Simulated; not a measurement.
The multiplicity was assumed; other spin states weren't computed. The geometry has S6 symmetry (within 0.05 Å) and had no frequency check at the DFT level, so a distortion to lower symmetry isn't ruled out.

B3LYP has the VWN-RPA correlation part, as in Gaussian. 

Cartesian coordinates (Å):
```xyz
19

V      0.0001     0.0000     0.0001
O      2.0362    -0.0116    -0.0340
H      2.6293     0.7572    -0.2152
H      2.6264    -0.7744     0.1791
O     -2.0361     0.0117     0.0340
H     -2.6295    -0.7571     0.2146
H     -2.6261     0.7749    -0.1784
O     -0.0181     2.0363     0.0101
H     -0.1966     2.6228     0.7846
H      0.2013     2.6327    -0.7461
O      0.0182    -2.0364    -0.0101
H      0.1967    -2.6228    -0.7846
H     -0.2015    -2.6328     0.7460
O      0.0036    -0.0402     2.0361
H      0.7750    -0.2303     2.6230
H     -0.7529     0.1780     2.6326
O     -0.0035     0.0400    -2.0360
H     -0.7748     0.2311    -2.6228
H      0.7526    -0.1795    -2.6325
```
Charge +3, spin multiplicity 3.

Question: What charge on the central atom (Mulliken), total energy and highest occupied spin orbital does B3LYP-D3(BJ)/def2-TZVP // PBE-D3(BJ)/def2-SVP give?

Answer: 
* **charge on the central atom (Mulliken)**: 1.16 e
* **total energy**: -1401.8623 Ha
* **highest occupied spin orbital**: -21.49 eV
